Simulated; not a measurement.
# BH5O: vertical and adiabatic energies of changing the electron count

A script is to give vertical and adiabatic energies of changing the electron count; the system is BH5O. SMILES: [BH3-][OH2+].

Computed with the Python package of the program. Level of theory: PBE0+D4/cc-pVDZ.

## Step 1: Starting point

Bond lengths: B1–O2 1.475 Å, B1–H3 1.115 Å, B1–H4 1.161 Å, B1–H5 1.229 Å, O2–H6 1.006 Å, O2–H7 1.020 Å. Angles: B1–O2–H6 108.5°, B1–O2–H7 104.4°, H6–O2–H7 104.2°, O2–B1–H3 114.6°, O2–B1–H4 106.4°, O2–B1–H5 109.8°, H3–B1–H4 108.8°, H3–B1–H5 111.3°, H4–B1–H5 105.4°.

No structure file is read: the coordinates are typed or built in the script.

## Step 2: The code

bh5o.py

```python
"""How BH5O relaxes after losing an electron."""

import itertools
import warnings

import dft as az
from ase.data import atomic_numbers, covalent_radii
import numpy as np

GEOMETRY = """
B    -0.21600   -0.48300   -0.22700
O     0.31210    0.50720    0.73040
H     0.20980   -1.50750   -0.11860
H    -1.36190   -0.53350   -0.04710
H    -0.08420   -0.06430   -1.37480
H    -0.09230    1.40400    0.51780
H     1.29380    0.60910    0.47350
"""


def main() -> None:
    warnings.simplefilter("ignore", az.DeckWarning)

    system = az.Crystal.molecule()
    for line in GEOMETRY.strip().splitlines():
        symbol, *xyz = line.split()
        system = system.atom(symbol, [float(v) for v in xyz])

    model = system.calculation()
    model = model.basis(gaussian="cc-pVDZ").functional("pbe0", dispersion="d4")
    symbols = [site.symbol for site in system.cartesian_sites]
    start = np.array([site.position_ang for site in system.cartesian_sites], dtype=float)
    rep = model.relax(force_tolerance=0.01).run(threads=1, pin="off").report
    end = np.array(rep["positions_ang"])

    minimum = az.Crystal.molecule()
    for symbol, place in zip(symbols, end):
        minimum = minimum.atom(symbol, place.tolist())
    ion = (
        minimum.calculation()
        .basis(gaussian="cc-pVDZ")
        .functional("pbe0", dispersion="d4")
        .charge(1)
        .spin("collinear", total=1)
    )
    vertical = ion.run(threads=1, pin="off").report
    settled = ion.relax(force_tolerance=0.01, max_steps=80).run(threads=1, pin="off").report
    print(f"vertical ionisation energy   {vertical['free_energy_ev'] - rep['free_energy_ev']:.3f} eV")
    print(f"adiabatic, no zero point     {settled['free_energy_ev'] - rep['free_energy_ev']:.3f} eV")
    print(f"relaxation energy of the ion {vertical['free_energy_ev'] - settled['free_energy_ev']:.3f} eV")
    ionised = np.array(settled["positions_ang"])
    # pairs closer than 1.2 times the sum of covalent radii, before or after
    radius = [covalent_radii[atomic_numbers[s]] for s in symbols]
    span = lambda where, i, j: np.linalg.norm(where[i] - where[j])
    bonded = [(i, j) for i, j in itertools.combinations(range(len(symbols)), 2) if min(span(end, i, j), span(ionised, i, j)) < 1.2 * (radius[i] + radius[j])]
    print("pair        before    after (A)")
    for i, j in bonded:
        print(f"{symbols[i]}{i}-{symbols[j]}{j}".ljust(10), f"{span(end, i, j):8.4f} {span(ionised, i, j):8.4f}")


if __name__ == "__main__":
    main()
```

## Step 3: The input behind the calls

The engine receives this input (first run):

```yaml
crystal:
  periodic: [false, false, false]
  atoms:
    - { symbol: B, position_ang: [-0.216, -0.483, -0.227] }
    - { symbol: O, position_ang: [0.3121, 0.5072, 0.7304] }
    - { symbol: H, position_ang: [0.2098, -1.5075, -0.1186] }
    - { symbol: H, position_ang: [-1.3619, -0.5335, -0.0471] }
    - { symbol: H, position_ang: [-0.0842, -0.0643, -1.3748] }
    - { symbol: H, position_ang: [-0.0923, 1.404, 0.5178] }
    - { symbol: H, position_ang: [1.2938, 0.6091, 0.4735] }
basis:
  gaussian:
    orbitals: cc-pVDZ
hamiltonian:
  xc: pbe0
  dispersion: d4
relax:
  f_tol: 0.01
```

## Step 4: Launch

Command:

```bash
python bh5o.py
```

What it wrote:

```text
vertical ionisation energy   10.817 eV
adiabatic, no zero point     9.313 eV
relaxation energy of the ion 1.504 eV
pair        before    after (A)
B0-O1        1.6982   1.4856
B0-H2        1.2155   1.2789
B0-H3        1.2156   1.1864
B0-H4        1.2220   1.2789
O1-H5        0.9681   0.9742
O1-H6        0.9681   0.9740
```

It took 67 s on 1 thread of Intel Xeon Platinum 8259CL at 2.50GHz (Skylake/Cascade Lake), shared host; peak memory 0.21 GiB.

## Step 5: What changed from run to run

The engine's inputs for the other runs:

Run 2, against run 1:

```diff
@@ -4,7 +4,7 @@
-    - { symbol: B, position_ang: [-0.216, -0.483, -0.227] }
-    - { symbol: O, position_ang: [0.3121, 0.5072, 0.7304] }
-    - { symbol: H, position_ang: [0.2098, -1.5075, -0.1186] }
-    - { symbol: H, position_ang: [-1.3619, -0.5335, -0.0471] }
-    - { symbol: H, position_ang: [-0.0842, -0.0643, -1.3748] }
-    - { symbol: H, position_ang: [-0.0923, 1.404, 0.5178] }
-    - { symbol: H, position_ang: [1.2938, 0.6091, 0.4735] }
+    - { symbol: B, position_ang: [-0.31268181154197955, -0.5487482770559664, -0.3440617663943366] }
+    - { symbol: O, position_ang: [0.36422671210934443, 0.5611443980835498, 0.7484928623973773] }
+    - { symbol: H, position_ang: [0.29747812771182397, -1.5658598703476962, -0.07816692581179166] }
+    - { symbol: H, position_ang: [-1.4840184126776632, -0.5358960667768851, -0.01926894920961573] }
+    - { symbol: H, position_ang: [-0.06643904510707845, -0.060179020638892924, -1.4367303172918173] }
+    - { symbol: H, position_ang: [-0.03655745097201509, 1.4233899801268812, 0.5665659934538686] }
+    - { symbol: H, position_ang: [1.2992918804775682, 0.6581488566090092, 0.5173691028563157] }
@@ -17,2 +17,4 @@
-relax:
-  f_tol: 0.01
+magnetization:
+  spin_polarized: true
+  initial_magnetization: 1.0
+total_charge: 1.0
```

Run 3, against run 1:

```diff
@@ -4,7 +4,7 @@
-    - { symbol: B, position_ang: [-0.216, -0.483, -0.227] }
-    - { symbol: O, position_ang: [0.3121, 0.5072, 0.7304] }
-    - { symbol: H, position_ang: [0.2098, -1.5075, -0.1186] }
-    - { symbol: H, position_ang: [-1.3619, -0.5335, -0.0471] }
-    - { symbol: H, position_ang: [-0.0842, -0.0643, -1.3748] }
-    - { symbol: H, position_ang: [-0.0923, 1.404, 0.5178] }
-    - { symbol: H, position_ang: [1.2938, 0.6091, 0.4735] }
+    - { symbol: B, position_ang: [-0.31268181154197955, -0.5487482770559664, -0.3440617663943366] }
+    - { symbol: O, position_ang: [0.36422671210934443, 0.5611443980835498, 0.7484928623973773] }
+    - { symbol: H, position_ang: [0.29747812771182397, -1.5658598703476962, -0.07816692581179166] }
+    - { symbol: H, position_ang: [-1.4840184126776632, -0.5358960667768851, -0.01926894920961573] }
+    - { symbol: H, position_ang: [-0.06643904510707845, -0.060179020638892924, -1.4367303172918173] }
+    - { symbol: H, position_ang: [-0.03655745097201509, 1.4233899801268812, 0.5665659934538686] }
+    - { symbol: H, position_ang: [1.2992918804775682, 0.6581488566090092, 0.5173691028563157] }
@@ -16,0 +17,4 @@
+magnetization:
+  spin_polarized: true
+  initial_magnetization: 1.0
+total_charge: 1.0
@@ -18,0 +23 @@
+  max_steps: 80
```

## Step 6: The runs side by side

The 3 runs, in the order started:

```csv
run,kind of run,system,unpaired or total moment,energy (eV),<S²>,SCF cycles in all,CPU time (s)
1,relaxation,BH5O,not set,-2800.9557,0.00,53,14
2,single point,"BH5O, charge +1",1,-2790.1386,0.76,34,4.2
3,relaxation,"BH5O, charge +1",1,-2791.6425,0.75,157,48
```

Totals carry meaning only in balanced differences at one level of theory.

## Step 7: Path of the relaxation of run 1

Relaxation path:

| step | E - E(step 1) (eV) | largest force component (eV/Å) |
| --- | --- | --- |
| 1 | 0.0000 | 3.2351 |
| 2 | -0.4968 | 1.7760 |
| 3 | -0.6544 | 0.2836 |
| 4 | -0.6588 | 0.1198 |
| 5 | -0.6632 | 0.0132 |
| 6 | -0.6632 | 0.0052 |

Step 1 is the start.

Before: Bond lengths: B1–O2 1.475 Å, B1–H3 1.115 Å, B1–H4 1.161 Å, B1–H5 1.229 Å, O2–H6 1.006 Å, O2–H7 1.020 Å. Angles: B1–O2–H6 108.5°, B1–O2–H7 104.4°, H6–O2–H7 104.2°, O2–B1–H3 114.6°, O2–B1–H4 106.4°, O2–B1–H5 109.8°, H3–B1–H4 108.8°, H3–B1–H5 111.3°, H4–B1–H5 105.4°.

After: Bond lengths: B1–O2 1.698 Å, B1–H3 1.216 Å, B1–H4 1.216 Å, B1–H5 1.222 Å, O2–H6 0.968 Å, O2–H7 0.968 Å. Angles: B1–O2–H6 107.2°, B1–O2–H7 107.3°, H6–O2–H7 105.4°, O2–B1–H3 101.9°, O2–B1–H4 101.8°, O2–B1–H5 103.5°, H3–B1–H4 115.7°, H3–B1–H5 115.4°, H4–B1–H5 115.4°.

## Step 8: How the relaxation of run 3 went

Step by step:

| step | E - E(step 1) (eV) | largest force component (eV/Å) |
| --- | --- | --- |
| 1 | 0.0000 | 5.5093 |
| 2 | -0.9222 | 2.1911 |
| 3 | -1.2240 | 0.8471 |
| 4 | -1.2962 | 0.6174 |
| 5 | -1.3253 | 0.3640 |
| 6 | -1.3146 | 0.4760 |
| 7 | -1.3365 | 0.1148 |
| 8 | -1.3643 | 0.3231 |
| 9 | -1.3953 | 0.5782 |
| 10 | -1.3962 | 1.3135 |
| 11 | -1.4619 | 0.3550 |
| 12 | -1.4853 | 0.2514 |
| 13 | -1.5014 | 0.1746 |
| 14 | -1.5035 | 0.0475 |
| 15 | -1.5035 | 0.0639 |
| 16 | -1.5038 | 0.0030 |

Step 1 is the start. Step 6 was tried and not accepted.

Before: Bond lengths: B1–O2 1.698 Å, B1–H3 1.216 Å, B1–H4 1.216 Å, B1–H5 1.222 Å, O2–H6 0.968 Å, O2–H7 0.968 Å. Angles: B1–O2–H6 107.2°, B1–O2–H7 107.3°, H6–O2–H7 105.4°, O2–B1–H3 101.9°, O2–B1–H4 101.8°, O2–B1–H5 103.5°, H3–B1–H4 115.7°, H3–B1–H5 115.4°, H4–B1–H5 115.4°.

After: Bond lengths: B1–O2 1.486 Å, B1–H3 1.279 Å, B1–H4 1.186 Å, B1–H5 1.279 Å, O2–H6 0.974 Å, O2–H7 0.974 Å. Angles: B1–O2–H6 121.0°, B1–O2–H7 125.8°, H6–O2–H7 113.2°, O2–B1–H3 111.5°, O2–B1–H4 114.8°, O2–B1–H5 111.4°, H3–B1–H4 123.2°, H3–B1–H5 62.7°, H4–B1–H5 123.2°.

## Step 9: Results

| quantity | value |
| --- | --- |
| vertical ionisation energy | 10.817 eV |
| adiabatic ionisation energy, no zero point | 9.313 eV |
| runs compared | 3 |

**Reading.** The ionisation energy is a difference of two total energies at the neutral geometry; letting the ion relax lowers it by 1.50 eV. The dearest, run 3, took some 12 times as long as run 2. Run 1: After 5 moves the largest shift is 0.165 Å, of atom 1 (B). Run 3: After 14 moves the largest shift is 0.629 Å, of atom 5 (H). The energies are electronic: no zero-point or thermal terms, and the basis set is short of its limit. The product may relax into another structure. The relaxation finds the nearest minimum, so the adiabatic value is an upper bound.
